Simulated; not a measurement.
Input file:

```yaml
crystal:
  periodic: [false, false, false]
  atoms:
    - {symbol: Si, position_ang: [0.000000, 0.000000, 0.000000]}
    - {symbol: O, position_ang: [0.000000, 0.000000, 1.878000]}
basis:
  gaussian: {orbitals: 6-31G}
correlation: {method: fic_mrcisd_q, electrons: outside_noble_gas, active_space: {window: {electrons: 6, orbitals: 3}, states: [{multiplicity: 1, weights: [1, 1, 1]}], root: 2}}
```

```sh
$ dft run in.yaml --threads 1 --pin off --events-out ev --progress --plain --max-ram 2393MiB
```

Log:

```
391 factors; integrals over basis functions are off by at most 3.9e-8 eV
mean field evaluation 1: about -9887.2725 eV, gradient 5.3e1 eV
mean field evaluation 2: about -9887.2748 eV, gradient 5.3e1 eV
mean field evaluation 4: about -9894.9162 eV, gradient 4.5e0 eV
mean field evaluation 8: about -9895.0296 eV, gradient 4.3e-1 eV
mean field evaluation 16: about -9895.0317 eV, gradient 2.2e-6 eV
mean field -9895.03171482 eV, -363.6357084264 hartree, gradient 2.2e-6 eV, S^2 0.000000; 0 other end points of the search recorded, 0 dependent functions left out; unrestricted orbitals would lower it
reference -9895.03171482 eV, -363.6357084264 hartree; 11, 11 occupied and 11, 11 virtual orbitals, 391 factors
Error: 3 states are sought, and the space of determinants holds 1 states of this symmetry and spin
```

The run gave no result to rely on (stopped by an error).

Ran on 1 thread of Arm Neoverse V2, shared host: 0.12 s wall, 0.06 GiB peak host memory.
